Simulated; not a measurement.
Solid ammonia, treated with PBE (PAW).

Run with plane-wave cutoff 520 eV, 8×8×8 k mesh, Fermi–Dirac smearing 0.01 eV, scalar-relativistic PAW data made under PBE.

Cell (relaxed at this level):

```
H3N
1.0
    5.21588     0.00000     0.00000
    0.00000     5.21588     0.00000
    0.00000     0.00000     5.21588
H N
12 4
Cartesian
  3.81008   3.11054   0.79182
  1.20214   4.71328   4.42406
  3.39976   4.01374   2.10534
  0.50260   1.81612   1.40580
  0.79182   3.81008   3.11054
  4.42406   1.20214   4.71328
  1.81612   1.40580   0.50260
  2.10534   3.39976   4.01374
  3.11054   0.79182   3.81008
  4.71328   4.42406   1.20214
  1.40580   0.50260   1.81612
  4.01374   2.10534   3.39976
  4.19850   3.62532   1.59056
  1.59056   4.19850   3.62532
  1.01738   1.01738   1.01738
  3.62532   1.59056   4.19850
```

**Question.** Estimate the band gap that the calculation returns.

**Answer.** 
band gap: 4.25 eV (direct)

Note: the cell comes from a level without a dispersion term, which matters for the spacing of layers, chains or molecules.

Static lattice: no zero-point or thermal effects.

Cost on a shared machine: about 2.3 core-minutes (a rough figure).

The program is a first-principles code.
